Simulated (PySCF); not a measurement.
# doublet CH4N2S−: levels of theory compared

Aim: a comparison of 6 runs (U-wB97X/def2-SVPD, UB3LYP/def2-SVPD, UBHLYP/def2-SVPD, UCAM-B3LYP/def2-SVPD, UM06-2X/def2-SVPD, UM06-L/def2-SVPD) of doublet CH4N2S−. The job is set up through a Python script.

Program for the calculation: PySCF 2.14.0.

## 1. The molecule

CH4N2S−: 8 atoms, total charge -1, spin state doublet. SMILES of the parent species: `NC(N)=S`. The shape is that of a PBE0-D4/def2-TZVP optimisation. That shape belongs to the parent species and isn't relaxed for this state.

Bond lengths: N1–C2 1.355 Å, C2–N3 1.355 Å, C2–S4 1.656 Å, N1–H5 1.005 Å, N1–H6 1.007 Å, N3–H7 1.005 Å, N3–H8 1.007 Å. Angles: N1–C2–N3 114.9°, N1–C2–S4 122.5°, N3–C2–S4 122.5°, C2–N1–H5 115.6°, C2–N1–H6 120.3°, C2–N3–H7 115.6°, C2–N3–H8 120.3°, H5–N1–H6 117.1°, H7–N3–H8 117.1°.

## 2. The energy at U-wB97X/def2-SVPD (run 1)

Contents of job.py:

```python
from pyscf import gto, dft

molecule = gto.Mole()
molecule.atom = '''
N        0.139170       1.124690      -0.314810
C       -0.211140      -0.183550      -0.349750
N        0.125480      -0.894630       0.753200
S       -0.991870      -0.862260      -1.643000
H       -0.222080       1.691000      -1.061710
H        0.309600       1.581210       0.566090
H       -0.004930      -1.888350       0.685650
H        0.855790      -0.568120       1.364330
'''
molecule.charge = -1
molecule.max_memory = 1860
molecule.verbose = 3
molecule.basis = 'def2-svpd'
molecule.spin = 1
molecule.build()

calc0 = dft.UKS(molecule)
calc0.xc = 'wb97x'
calc0.grids.level = 5
calc0.conv_tol = 1e-10
calc0.kernel()
if not calc0.converged:
    calc0 = calc0.newton().run(calc0.mo_coeff, calc0.mo_occ)

e_tot = calc0.e_tot
print(f'total energy: {e_tot:.8f} hartree')
```

Started as:

```
OMP_NUM_THREADS=1 python job.py
```

Standard output:

```text
WARN: HOMO -0.00632633708604224 >= LUMO -0.00632633708604091

converged SCF energy = -547.917058367611  <S^2> = 0.75550806  2S+1 = 2.0055005
total energy: -547.91705837 hartree
```

It took 83 s on 1 thread of Arm Neoverse V1, shared host; peak memory 0.68 GiB.

## 3. The energy at UB3LYP/def2-SVPD (run 2)

Contents of run.py:

```python
from pyscf import gto, dft

mol = gto.Mole()
mol.atom = [
    ('N', (0.139170, 1.124690, -0.314810)),
    ('C', (-0.211140, -0.183550, -0.349750)),
    ('N', (0.125480, -0.894630, 0.753200)),
    ('S', (-0.991870, -0.862260, -1.643000)),
    ('H', (-0.222080, 1.691000, -1.061710)),
    ('H', (0.309600, 1.581210, 0.566090)),
    ('H', (-0.004930, -1.888350, 0.685650)),
    ('H', (0.855790, -0.568120, 1.364330)),
]
mol.charge = -1
mol.verbose = 3
mol.basis = 'def2-svpd'
mol.spin = 1
mol.max_memory = 1860
mol.build()

calc0 = dft.UKS(mol, xc='b3lyp')
calc0.conv_tol = 1e-10
calc0.grids.level = 5
calc0.kernel()
if not calc0.converged:
    calc0 = calc0.newton().run(calc0.mo_coeff, calc0.mo_occ)

e_tot = calc0.e_tot
print('E(%s) = %.9f' % ('B3LYP', e_tot))
```

Started as:

```
OMP_NUM_THREADS=1 python run.py
```

Standard output:

```text
WARN: HOMO 0.162329144993298 >= LUMO 0.162924758020838

converged SCF energy = -547.981471055818  <S^2> = 0.75490142  2S+1 = 2.0048954
E(B3LYP) = -547.981471056
```

It took 65 s on 1 thread of Arm Neoverse V1, shared host; peak memory 0.68 GiB.

Runs 3 to 4 aren't shown in full; the table further down has their settings and results.

## 4. A single-point energy at UM06-2X/def2-SVPD (run 5)

Contents of job.py:

```python
from pyscf import gto, dft

mol = gto.Mole()
mol.atom = '''
N        0.139170       1.124690      -0.314810
C       -0.211140      -0.183550      -0.349750
N        0.125480      -0.894630       0.753200
S       -0.991870      -0.862260      -1.643000
H       -0.222080       1.691000      -1.061710
H        0.309600       1.581210       0.566090
H       -0.004930      -1.888350       0.685650
H        0.855790      -0.568120       1.364330
'''
mol.max_memory = 1860
mol.charge = -1
mol.verbose = 3
mol.spin = 1
mol.basis = 'def2-svpd'
mol.build()

myscf = dft.UKS(mol)
myscf.xc = 'm06-2x'
myscf.grids.level = 5
myscf.conv_tol = 1e-10
myscf.kernel()
if not myscf.converged:
    myscf = myscf.newton().run(myscf.mo_coeff, myscf.mo_occ)

etot = myscf.e_tot
print(f'total energy: {etot:.8f} hartree')
```

Started as:

```
OMP_NUM_THREADS=1 python job.py
```

Standard output:

```text
WARN: HOMO -0.0286626547176625 >= LUMO -0.0286626547176629

converged SCF energy = -547.870939943391  <S^2> = 0.75511134  2S+1 = 2.0051048
total energy: -547.87093994 hartree
```

Wall time 2.8 min (1 thread of Arm Neoverse V1, shared host); peak memory 0.72 GiB.

## 5. The energy at UM06-L/def2-SVPD (run 6)

Contents of job.py:

```python
from pyscf import gto, dft

mol = gto.M(
    atom='''
N        0.139170       1.124690      -0.314810
C       -0.211140      -0.183550      -0.349750
N        0.125480      -0.894630       0.753200
S       -0.991870      -0.862260      -1.643000
H       -0.222080       1.691000      -1.061710
H        0.309600       1.581210       0.566090
H       -0.004930      -1.888350       0.685650
H        0.855790      -0.568120       1.364330
''',
    basis='def2-svpd',
    spin=1,
    verbose=3,
    charge=-1,
    max_memory=1860,
)

mf = dft.UKS(mol, xc='m06-l')
mf.conv_tol = 1e-10
mf.grids.level = 5
mf.kernel()
if not mf.converged:
    mf = mf.newton().run(mf.mo_coeff, mf.mo_occ)

e_final = mf.e_tot
print(f'total energy: {e_final:.8f} hartree')
```

Started as:

```
OMP_NUM_THREADS=1 python job.py
```

Standard output:

```text
WARN: HOMO -0.0784270968810072 >= LUMO -0.078427096881009

WARN: HOMO 0.157220737352748 >= LUMO 0.154975328151132

converged SCF energy = -547.927065890515  <S^2> = 0.75517468  2S+1 = 2.005168
total energy: -547.92706589 hartree
```

Wall time 3.4 min (1 thread of Arm Neoverse V1, shared host); peak memory 0.72 GiB.

## 6. All runs side by side

| run | level | energy (Eh) | HOMO energy (eV) | LUMO energy (eV) | ⟨S²⟩ | wall time |
| --- | --- | --- | --- | --- | --- | --- |
| 1 | U-wB97X/def2-SVPD | -547.917058 | 1.17 | 6.18 | 0.756 | 83 s |
| 2 | UB3LYP/def2-SVPD | -547.981471 | 3.13 | 3.95 | 0.755 | 65 s |
| 3 | UBHLYP/def2-SVPD | -547.862864 | 2.27 | 4.87 | 0.759 | 68 s |
| 4 | UCAM-B3LYP/def2-SVPD | -547.901562 | 1.97 | 5.02 | 0.756 | 94 s |
| 5 | UM06-2X/def2-SVPD | -547.870940 | 2.31 | 4.30 | 0.755 | 2.8 min |
| 6 | UM06-L/def2-SVPD | -547.927066 | 4.16 | 4.40 | 0.755 | 3.4 min |

## 7. Results

| quantity | value |
| --- | --- |
| run 6: total energy | -547.92707 Eh |
| run 6: HOMO energy (highest over α and β) | 4.16 eV |
| run 6: LUMO energy (lowest over α and β) | 4.40 eV |
| run 6: ⟨S²⟩ | 0.755 |

In words: Totals of different functionals can't be ranked against each other. In runs 1, 2, 3, 4, 5, 6 the HOMO lies above zero, so the outermost electron may be held by the basis alone. All runs together took 11 min, the longest 3.4 min.
